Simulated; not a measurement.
The same path of H4OSi (6 atoms, charge 0, multiplicity 1) was run twice with different band settings. Lost on the way: Si1–H2, O3–H4. Made: H2–H4.

These are results of UKS r2SCAN-D4/def2-SVP, not measurements.

Relaxed end points:

```xyz
6
Properties=species:S:1:pos:R:3
Si -0.351 0.036 0.179
H -0.750 1.059 -0.839
O 1.194 -0.515 -0.124
H 1.645 -0.136 -0.884
H -1.319 -1.097 0.132
H -0.419 0.652 1.536
```

```xyz
6
Properties=species:S:1:pos:R:3
Si -0.085 -0.544 0.732
H -0.098 1.242 -1.485
O 1.280 -1.252 0.739
H 0.577 0.893 -1.482
H -1.297 -1.062 0.032
H -0.378 0.723 1.464
```

Common settings: movable images 7; spring 5.0 eV/Å²; start path through a guess of the saddle point; force threshold 0.05 eV/Å; iteration limit 60; end points relaxed.

| run | climbing image | optimiser |
| --- | --- | --- |
| 1 | yes | quadratic models (default) |
| 2 | from the first iteration | fire |

Q: What does each run give, and how far can it be trusted?

A: Run 1: converged after 8 iterations, highest image 2.893 eV above the first end. Neighbouring images differ by up to 1.3 eV, so the band resolves the path poorly. A vibrational analysis at the climbing image gives one clearly imaginary mode, 1319i cm⁻¹: a first-order saddle point.
Run 2: converged after 41 iterations, highest image 2.893 eV above the first end. Neighbouring images differ by up to 1.3 eV, so the band resolves the path poorly. Another band between the same ends (7 images) ends at a top of the same energy, where a vibrational analysis finds 1 clearly imaginary mode.
The orbitals stay closed-shell, which can raise the energy where a bond breaks towards radicals; this wasn't checked here.

Wall time of the runs: r2SCAN-D4/def2-SVP relaxation (2 runs, 6 atoms), 11 to 15 s each; r2SCAN-D4/def2-SVP vibrational analysis, 31 s; r2SCAN-D4/def2-SVP path search (2 runs, 6 atoms), 95 s to 6.7 min each. They ran on 2 threads of Arm Neoverse V1. Launch command: `dft run input.yaml --threads 2 --pin off --max-ram 3072MiB --backend cpu --events-out ev --progress --plain --runs-dir out`. Each time covers all that its run computed. The hosts were shared, so the times are rough. The program was a development build.
